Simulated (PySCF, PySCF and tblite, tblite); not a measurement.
# C₃H₈S: conformers and averaged spectra, part 3 of 4

PySCF and tblite. Atoms count from 0. Earlier steps stand in the parts before.

### 18 Single-point energy, conformer 2: PBE0/def2-TZVP in chloroform

The job: settings as JSON, then the geometry in Å.

```
{"job": {"xc": "PBE0", "basis": "def2-TZVP", "solvent": "chloroform", "kind": "sp"}, "charge": 0, "multiplicity": 1}
C     -2.007393     0.056928    -0.012945
C     -0.542977    -0.198506    -0.315481
S      0.464716     1.191162     0.273653
C      2.096159     0.615785    -0.230014
H     -2.362298     0.970036    -0.514123
H     -2.173377     0.178788     1.068466
H     -2.626469    -0.784162    -0.359440
H     -0.198434    -1.123555     0.176854
H     -0.384527    -0.321056    -1.400294
H      2.360152    -0.334270     0.260590
H      2.162266     0.493752    -1.322231
H      2.819990     1.381816     0.080969
```

What it wrote:

```text
coarse grid: 9848 points
cycle   1  E = -517.0792454972  dE =  9.038e-02  |g| = 2.914e-01  |ddm| = 2.321e+00
cycle   2  E = -517.0812775002  dE = -2.032e-03  |g| = 2.880e-01  |ddm| = 5.404e-01
cycle   3  E = -517.1025045257  dE = -2.123e-02  |g| = 2.905e-02  |ddm| = 2.194e-01
cycle   4  E = -517.1026580799  dE = -1.536e-04  |g| = 1.630e-02  |ddm| = 3.910e-02
cycle   5  E = -517.1027216886  dE = -6.361e-05  |g| = 3.072e-03  |ddm| = 1.575e-02
cycle   6  E = -517.1027235219  dE = -1.833e-06  |g| = 1.144e-03  |ddm| = 2.855e-03
final grid: 88352 points
cycle   7  E = -517.0959417225  dE = -3.637e-05  |g| = 9.261e-03  |ddm| = 3.564e-02
cycle   8  E = -517.0959333091  dE =  8.413e-06  |g| = 1.071e-02  |ddm| = 1.244e-02
cycle   9  E = -517.0959600796  dE = -2.677e-05  |g| = 5.182e-04  |ddm| = 7.161e-03
cycle  10  E = -517.0959601381  dE = -5.849e-08  |g| = 1.952e-04  |ddm| = 4.477e-04
cycle  11  E = -517.0959601471  dE = -8.996e-09  |g| = 3.592e-05  |ddm| = 1.360e-04
cycle  12  E = -517.0959601474  dE = -2.849e-10  |g| = 9.869e-06  |ddm| = 3.363e-05
converged SCF energy = -517.0959601474
```

Run time: 5.5 s. Hardware: 1 thread of Arm Neoverse V2, shared host; peak memory 0.78 GiB.

In short: HOMO -6.29 eV, LUMO 0.85 eV; dipole 2.06 D.

### 19 Averages: properties at PBE0/pcSseg-1 in chloroform

The job: settings as JSON, then the geometry in Å.

```
{"job": {"study": "conf", "smiles": "CCSC", "search": {"seed": 3863, "n_embed": 90, "ff_keep": 14, "window": 4.0, "nmax": 5, "temps": [150, 200, 250, 298.15, 400], "t_ref": 298.15, "order": 0.0005, "geom": true}, "level": {"nmr": {"xc": "PBE0", "basis": "pcSseg-1", "solvent": "chloroform"}, "sp": {"xc": "PBE0", "basis": "def2-TZVP", "solvent": "chloroform"}}, "kind": "conf"}, "charge": 0, "multiplicity": 1}
C     -1.430742    -0.405216    -0.448346
C     -0.768571     0.487601     0.584553
S      0.699778     1.377277    -0.002871
C      1.867887     0.013444    -0.177340
H     -2.339571    -0.871590    -0.034825
H     -0.762405    -1.218276    -0.770686
H     -1.712519     0.172210    -1.341279
H     -1.455894     1.285862     0.906585
H     -0.498136    -0.078833     1.491867
H      2.827903     0.456199    -0.478816
H      2.012365    -0.515144     0.778158
H      1.561101    -0.704219    -0.952953
```

What it wrote:

```text
conformer  sym    E(xTB)   E(DFT)   G(298.15 K)  weight  dipole/D
    1     C1      0.000    0.000    0.000   0.6814    2.079
    2     Cs      0.805    0.172    0.451   0.3186    2.057

mean shielding (ppm) by class
class atoms           150 K      200 K      250 K   298.15 K      400 K
  0 C  0            169.586    169.604    169.615    169.622    169.631
  1 C  1             151.56     151.51    151.478    151.458    151.432
  2 S  2            558.396    558.721    558.924    559.054    559.217
  3 C  3            166.562    166.499     166.46    166.435    166.404
  4 H  4,5,6         30.045     30.045     30.045     30.044     30.044
  5 H  7,8           28.911      28.91     28.909     28.909     28.908
  6 H  9,10,11       29.232     29.231     29.231     29.231      29.23
```

It took 23 s on 1 thread of Arm Neoverse V2, shared host. This counts the runs that the step sums up.

Against the first level, at 298 K (shifts, ppm; largest changes first):

```csv
atoms,PBE0/pcSseg-1,PBE0/pcSseg-1 in chloroform,change
S2,-51,-64,-13
C0,15.0,15.5,+0.5
C1,33.5,33.7,+0.2
C3,18.9,18.7,-0.2
"H7, H8",2.23,2.34,+0.11
"H9, H10, H11",1.92,2.02,+0.09
"H4, H5, H6",1.18,1.20,+0.02
```

Weights: from PBE0/def2-TZVP energies 1: 65 %, 2: 35 %; from PBE0/def2-TZVP in chloroform energies 1: 68 %, 2: 32 % (with a dispersion term where the level has one and the same thermal terms, so they don't follow from the SCF energies alone). Times: 23 s and 23 s.

### 20 Shieldings, conformer 1: PBE0/pcSseg-1 in acetone

The job: settings as JSON, then the geometry in Å.

```
{"job": {"xc": "PBE0", "basis": "pcSseg-1", "solvent": "acetone", "kind": "nmr", "pop": false}, "charge": 0, "multiplicity": 1}
C     -1.430742    -0.405216    -0.448346
C     -0.768571     0.487601     0.584553
S      0.699778     1.377277    -0.002871
C      1.867887     0.013444    -0.177340
H     -2.339571    -0.871590    -0.034825
H     -0.762405    -1.218276    -0.770686
H     -1.712519     0.172210    -1.341279
H     -1.455894     1.285862     0.906585
H     -0.498136    -0.078833     1.491867
H      2.827903     0.456199    -0.478816
H      2.012365    -0.515144     0.778158
H      1.561101    -0.704219    -0.952953
```

What it wrote:

```text
coarse grid: 9848 points
cycle   1  E = -516.9584830620  dE =  9.992e-02  |g| = 2.713e-01  |ddm| = 2.878e+00
cycle   2  E = -516.9607138854  dE = -2.231e-03  |g| = 2.688e-01  |ddm| = 5.055e-01
cycle   3  E = -516.9791990444  dE = -1.849e-02  |g| = 2.998e-02  |ddm| = 2.193e-01
cycle   4  E = -516.9794038907  dE = -2.048e-04  |g| = 1.284e-02  |ddm| = 4.693e-02
cycle   5  E = -516.9794400415  dE = -3.615e-05  |g| = 2.751e-03  |ddm| = 1.548e-02
cycle   6  E = -516.9794415674  dE = -1.526e-06  |g| = 8.578e-04  |ddm| = 2.595e-03
final grid: 88352 points
cycle   7  E = -517.0061914502  dE = -1.546e-05  |g| = 8.042e-03  |ddm| = 1.930e-02
cycle   8  E = -517.0061833570  dE =  8.093e-06  |g| = 9.875e-03  |ddm| = 1.374e-02
cycle   9  E = -517.0062075179  dE = -2.416e-05  |g| = 2.875e-04  |ddm| = 7.675e-03
cycle  10  E = -517.0062075358  dE = -1.784e-08  |g| = 1.175e-04  |ddm| = 3.245e-04
cycle  11  E = -517.0062075390  dE = -3.187e-09  |g| = 2.780e-05  |ddm| = 1.002e-04
cycle  12  E = -517.0062075392  dE = -1.910e-10  |g| = 7.464e-06  |ddm| = 3.233e-05
converged SCF energy = -517.0062075392

GIAO shielding tensors (ppm)
atom      isotropic    diamagn.    paramagn.     s11        s22        s33       span
  0 C      169.380     247.913     -78.533    146.669    174.826    186.645     39.976
  1 C      152.468     248.989     -96.522    139.268    146.861    171.274     32.006
  2 S      558.273    1056.678    -498.405    451.849    479.665    743.304    291.455
  3 C      167.734     249.925     -82.191    149.120    165.838    188.244     39.124
  4 H       29.910      28.489       1.421     25.079     26.967     37.686     12.607
  5 H       29.752      30.454      -0.702     24.840     29.790     34.626      9.786
  6 H       30.429      29.374       1.055     26.440     28.346     36.502     10.062
  7 H       28.922      29.694      -0.772     22.835     27.656     36.276     13.441
  8 H       28.851      30.623      -1.773     23.043     28.345     35.164     12.121
  9 H       29.357      28.241       1.117     24.350     26.212     37.510     13.160
 10 H       29.415      29.539      -0.124     24.518     26.713     37.013     12.495
 11 H       28.814      30.063      -1.249     23.230     27.646     35.566     12.336
```

It took 6.1 s on 1 thread of Arm Neoverse V2, shared host; peak memory 0.61 GiB.

Key values: HOMO -6.43 eV, LUMO 1.27 eV; dipole 2.30 D.

### 21 Single-point energy, conformer 1: PBE0/def2-TZVP in acetone

The job, as its differences from that of step 20:

```diff
@@ -1,2 +1,2 @@
-{"job": {"xc": "PBE0", "basis": "pcSseg-1", "solvent": "acetone", "kind": "nmr", "pop": false}, "charge": 0, "multiplicity": 1}
+{"job": {"xc": "PBE0", "basis": "def2-TZVP", "solvent": "acetone", "kind": "sp"}, "charge": 0, "multiplicity": 1}
 C     -1.430742    -0.405216    -0.448346
```

What it wrote:

```text
coarse grid: 9848 points
cycle   1  E = -517.0795861363  dE =  8.647e-02  |g| = 2.958e-01  |ddm| = 2.314e+00
cycle   2  E = -517.0803901299  dE = -8.040e-04  |g| = 2.997e-01  |ddm| = 5.324e-01
cycle   3  E = -517.1032127745  dE = -2.282e-02  |g| = 3.410e-02  |ddm| = 2.320e-01
cycle   4  E = -517.1034593836  dE = -2.466e-04  |g| = 1.613e-02  |ddm| = 4.118e-02
cycle   5  E = -517.1035183801  dE = -5.900e-05  |g| = 3.228e-03  |ddm| = 1.489e-02
cycle   6  E = -517.1035203606  dE = -1.980e-06  |g| = 1.017e-03  |ddm| = 2.806e-03
final grid: 88352 points
cycle   7  E = -517.0972054645  dE = -3.683e-05  |g| = 9.124e-03  |ddm| = 3.911e-02
cycle   8  E = -517.0971959235  dE =  9.541e-06  |g| = 1.081e-02  |ddm| = 1.198e-02
cycle   9  E = -517.0972235016  dE = -2.758e-05  |g| = 5.226e-04  |ddm| = 6.898e-03
cycle  10  E = -517.0972235622  dE = -6.063e-08  |g| = 1.674e-04  |ddm| = 4.376e-04
cycle  11  E = -517.0972235687  dE = -6.505e-09  |g| = 4.454e-05  |ddm| = 1.469e-04
cycle  12  E = -517.0972235692  dE = -4.652e-10  |g| = 1.256e-05  |ddm| = 3.997e-05
converged SCF energy = -517.0972235692
```

It took 5.5 s on 1 thread of Arm Neoverse V2, shared host; peak memory 0.79 GiB.

Key values: HOMO -6.37 eV, LUMO 1.07 eV; dipole 2.26 D.

### 22 Shieldings, conformer 2: PBE0/pcSseg-1 in acetone

The job: settings as JSON, then the geometry in Å.

```
{"job": {"xc": "PBE0", "basis": "pcSseg-1", "solvent": "acetone", "kind": "nmr", "pop": false}, "charge": 0, "multiplicity": 1}
C     -2.007393     0.056928    -0.012945
C     -0.542977    -0.198506    -0.315481
S      0.464716     1.191162     0.273653
C      2.096159     0.615785    -0.230014
H     -2.362298     0.970036    -0.514123
H     -2.173377     0.178788     1.068466
H     -2.626469    -0.784162    -0.359440
H     -0.198434    -1.123555     0.176854
H     -0.384527    -0.321056    -1.400294
H      2.360152    -0.334270     0.260590
H      2.162266     0.493752    -1.322231
H      2.819990     1.381816     0.080969
```

What it wrote:

```text
coarse grid: 9848 points
cycle   1  E = -516.9588366986  dE =  1.028e-01  |g| = 2.659e-01  |ddm| = 2.890e+00
cycle   2  E = -516.9618609622  dE = -3.024e-03  |g| = 2.574e-01  |ddm| = 4.948e-01
cycle   3  E = -516.9789128266  dE = -1.705e-02  |g| = 2.540e-02  |ddm| = 2.084e-01
cycle   4  E = -516.9790486713  dE = -1.358e-04  |g| = 1.246e-02  |ddm| = 4.037e-02
cycle   5  E = -516.9790838809  dE = -3.521e-05  |g| = 2.584e-03  |ddm| = 1.518e-02
cycle   6  E = -516.9790852207  dE = -1.340e-06  |g| = 9.414e-04  |ddm| = 2.362e-03
final grid: 88352 points
cycle   7  E = -517.0056657221  dE = -1.584e-05  |g| = 7.865e-03  |ddm| = 1.918e-02
cycle   8  E = -517.0056595221  dE =  6.200e-06  |g| = 9.334e-03  |ddm| = 1.297e-02
cycle   9  E = -517.0056809545  dE = -2.143e-05  |g| = 2.960e-04  |ddm| = 7.154e-03
cycle  10  E = -517.0056809736  dE = -1.907e-08  |g| = 1.181e-04  |ddm| = 3.153e-04
cycle  11  E = -517.0056809769  dE = -3.290e-09  |g| = 1.853e-05  |ddm| = 9.240e-05
cycle  12  E = -517.0056809770  dE = -7.560e-11  |g| = 6.656e-06  |ddm| = 1.975e-05
converged SCF energy = -517.0056809770

GIAO shielding tensors (ppm)
atom      isotropic    diamagn.    paramagn.     s11        s22        s33       span
  0 C      170.301     246.075     -75.774    159.146    164.129    187.629     28.483
  1 C      149.836     250.928    -101.092    125.650    152.480    171.379     45.729
  2 S      574.600    1057.614    -483.014    429.047    487.957    806.795    377.749
  3 C      164.540     249.725     -85.185    149.355    157.666    186.599     37.244
  4 H       30.154      28.669       1.485     25.727     28.483     36.251     10.524
  5 H       30.157      28.954       1.202     25.717     28.508     36.246     10.529
  6 H       29.795      27.866       1.928     25.111     26.824     37.448     12.337
  7 H       28.794      31.793      -2.999     23.696     28.043     34.642     10.947
  8 H       28.816      31.445      -2.629     23.730     28.082     34.636     10.906
  9 H       29.100      29.711      -0.611     23.990     26.870     36.439     12.449
 10 H       29.097      29.359      -0.262     23.960     26.883     36.449     12.490
 11 H       29.325      28.165       1.160     24.271     26.065     37.637     13.366
```

Run time: 6 s. Hardware: 1 thread of Arm Neoverse V2, shared host; peak memory 0.61 GiB.

This run: HOMO -6.40 eV, LUMO 1.01 eV; dipole 2.26 D.

### 23 Single-point energy, conformer 2: PBE0/def2-TZVP in acetone

The job, as its differences from that of step 22:

```diff
@@ -1,2 +1,2 @@
-{"job": {"xc": "PBE0", "basis": "pcSseg-1", "solvent": "acetone", "kind": "nmr", "pop": false}, "charge": 0, "multiplicity": 1}
+{"job": {"xc": "PBE0", "basis": "def2-TZVP", "solvent": "acetone", "kind": "sp"}, "charge": 0, "multiplicity": 1}
 C     -2.007393     0.056928    -0.012945
```

What it wrote:

```text
coarse grid: 9848 points
cycle   1  E = -517.0808989896  dE =  8.880e-02  |g| = 2.897e-01  |ddm| = 2.321e+00
cycle   2  E = -517.0830338386  dE = -2.135e-03  |g| = 2.850e-01  |ddm| = 5.394e-01
cycle   3  E = -517.1037653310  dE = -2.073e-02  |g| = 2.868e-02  |ddm| = 2.127e-01
cycle   4  E = -517.1039196852  dE = -1.544e-04  |g| = 1.560e-02  |ddm| = 3.799e-02
cycle   5  E = -517.1039767157  dE = -5.703e-05  |g| = 2.951e-03  |ddm| = 1.555e-02
cycle   6  E = -517.1039783940  dE = -1.678e-06  |g| = 1.092e-03  |ddm| = 3.078e-03
final grid: 88352 points
cycle   7  E = -517.0971878556  dE = -3.656e-05  |g| = 9.175e-03  |ddm| = 3.560e-02
cycle   8  E = -517.0971800430  dE =  7.813e-06  |g| = 1.053e-02  |ddm| = 1.224e-02
cycle   9  E = -517.0972058691  dE = -2.583e-05  |g| = 4.854e-04  |ddm| = 6.987e-03
cycle  10  E = -517.0972059189  dE = -4.982e-08  |g| = 1.884e-04  |ddm| = 4.134e-04
cycle  11  E = -517.0972059273  dE = -8.387e-09  |g| = 3.468e-05  |ddm| = 1.343e-04
cycle  12  E = -517.0972059275  dE = -2.634e-10  |g| = 9.452e-06  |ddm| = 3.480e-05
converged SCF energy = -517.0972059275
```

It took 5.5 s on 1 thread of Arm Neoverse V2, shared host; peak memory 0.78 GiB.

This run: HOMO -6.34 eV, LUMO 0.84 eV; dipole 2.25 D.

### 24 Boltzmann average: properties at PBE0/pcSseg-1 in acetone

The job: settings as JSON, then the geometry in Å.

```
{"job": {"study": "conf", "smiles": "CCSC", "search": {"seed": 3863, "n_embed": 90, "ff_keep": 14, "window": 4.0, "nmax": 5, "temps": [150, 200, 250, 298.15, 400], "t_ref": 298.15, "order": 0.0005, "geom": true}, "level": {"nmr": {"xc": "PBE0", "basis": "pcSseg-1", "solvent": "acetone"}, "sp": {"xc": "PBE0", "basis": "def2-TZVP", "solvent": "acetone"}}, "kind": "conf"}, "charge": 0, "multiplicity": 1}
C     -1.430742    -0.405216    -0.448346
C     -0.768571     0.487601     0.584553
S      0.699778     1.377277    -0.002871
C      1.867887     0.013444    -0.177340
H     -2.339571    -0.871590    -0.034825
H     -0.762405    -1.218276    -0.770686
H     -1.712519     0.172210    -1.341279
H     -1.455894     1.285862     0.906585
H     -0.498136    -0.078833     1.491867
H      2.827903     0.456199    -0.478816
H      2.012365    -0.515144     0.778158
H      1.561101    -0.704219    -0.952953
```

What it wrote:

```text
conformer  sym    E(xTB)   E(DFT)   G(298.15 K)  weight  dipole/D
    1     C1      0.000    0.000    0.000   0.6942    2.264
    2     Cs      0.805    0.207    0.486   0.3058    2.250

mean shielding (ppm) by class
class atoms           150 K      200 K      250 K   298.15 K      400 K
  0 C  0            169.616    169.638    169.652    169.662    169.674
  1 C  1            151.794     151.73    151.689    151.663    151.629
  2 S  2            562.452     562.85    563.102    563.266    563.475
  3 C  3            166.916    166.838    166.789    166.757    166.716
  4 H  4,5,6         30.032     30.032     30.032     30.032     30.032
  5 H  7,8           28.866     28.864     28.862     28.862      28.86
  6 H  9,10,11        29.19     29.189     29.189     29.189     29.188
```

It took 23 s on 1 thread of Arm Neoverse V2, shared host. This counts the runs that the step sums up.

Against the first level, at 298 K (shifts, ppm; largest changes first):

```csv
atoms,PBE0/pcSseg-1,PBE0/pcSseg-1 in acetone,change
S2,-51,-68,-17
C0,15.0,15.8,+0.8
C1,33.5,33.8,+0.3
C3,18.9,18.7,-0.3
"H7, H8",2.23,2.38,+0.15
"H9, H10, H11",1.92,2.05,+0.13
"H4, H5, H6",1.18,1.21,+0.03
```

Weights: from PBE0/def2-TZVP energies 1: 65 %, 2: 35 %; from PBE0/def2-TZVP in acetone energies 1: 69 %, 2: 31 % (with a dispersion term where the level has one and the same thermal terms, so they don't follow from the SCF energies alone). Times: 23 s and 23 s.

### 25 Shieldings, conformer 1: PBE0/pcSseg-1 in water

The job: settings as JSON, then the geometry in Å.

```
{"job": {"xc": "PBE0", "basis": "pcSseg-1", "solvent": "water", "kind": "nmr", "pop": false}, "charge": 0, "multiplicity": 1}
C     -1.430742    -0.405216    -0.448346
C     -0.768571     0.487601     0.584553
S      0.699778     1.377277    -0.002871
C      1.867887     0.013444    -0.177340
H     -2.339571    -0.871590    -0.034825
H     -0.762405    -1.218276    -0.770686
H     -1.712519     0.172210    -1.341279
H     -1.455894     1.285862     0.906585
H     -0.498136    -0.078833     1.491867
H      2.827903     0.456199    -0.478816
H      2.012365    -0.515144     0.778158
H      1.561101    -0.704219    -0.952953
```

What it wrote:

```text
coarse grid: 9848 points
cycle   1  E = -516.9588746284  dE =  9.955e-02  |g| = 2.710e-01  |ddm| = 2.878e+00
cycle   2  E = -516.9611073039  dE = -2.233e-03  |g| = 2.683e-01  |ddm| = 5.046e-01
cycle   3  E = -516.9795290697  dE = -1.842e-02  |g| = 2.980e-02  |ddm| = 2.183e-01
cycle   4  E = -516.9797312773  dE = -2.022e-04  |g| = 1.276e-02  |ddm| = 4.648e-02
cycle   5  E = -516.9797668465  dE = -3.557e-05  |g| = 2.729e-03  |ddm| = 1.533e-02
cycle   6  E = -516.9797683486  dE = -1.502e-06  |g| = 8.526e-04  |ddm| = 2.577e-03
final grid: 88352 points
cycle   7  E = -517.0065158753  dE = -1.547e-05  |g| = 8.035e-03  |ddm| = 1.929e-02
cycle   8  E = -517.0065078969  dE =  7.978e-06  |g| = 9.849e-03  |ddm| = 1.370e-02
cycle   9  E = -517.0065319234  dE = -2.403e-05  |g| = 2.832e-04  |ddm| = 7.629e-03
cycle  10  E = -517.0065319406  dE = -1.720e-08  |g| = 1.176e-04  |ddm| = 3.202e-04
cycle  11  E = -517.0065319438  dE = -3.206e-09  |g| = 2.735e-05  |ddm| = 1.005e-04
cycle  12  E = -517.0065319439  dE = -1.846e-10  |g| = 7.406e-06  |ddm| = 3.193e-05
converged SCF energy = -517.0065319439

GIAO shielding tensors (ppm)
atom      isotropic    diamagn.    paramagn.     s11        s22        s33       span
  0 C      169.390     247.923     -78.533    146.633    174.839    186.697     40.063
  1 C      152.513     248.999     -96.486    139.275    146.886    171.378     32.104
  2 S      559.419    1056.719    -497.300    452.419    481.167    744.672    292.253
  3 C      167.803     249.922     -82.119    149.163    165.917    188.329     39.166
  4 H       29.900      28.477       1.422     25.066     26.950     37.684     12.618
  5 H       29.738      30.439      -0.701     24.824     29.773     34.617      9.793
  6 H       30.440      29.385       1.055     26.450     28.360     36.511     10.061
  7 H       28.916      29.687      -0.771     22.822     27.647     36.279     13.458
  8 H       28.835      30.606      -1.771     23.023     28.322     35.159     12.135
  9 H       29.354      28.231       1.123     24.336     26.205     37.521     13.185
 10 H       29.399      29.519      -0.120     24.495     26.694     37.008     12.513
 11 H       28.800      30.040      -1.240     23.210     27.630     35.561     12.351
```

Run time: 6.1 s. Hardware: 1 thread of Arm Neoverse V2, shared host; peak memory 0.61 GiB.

Key values: HOMO -6.44 eV, LUMO 1.27 eV; dipole 2.34 D.

[end of part 3 of 4]
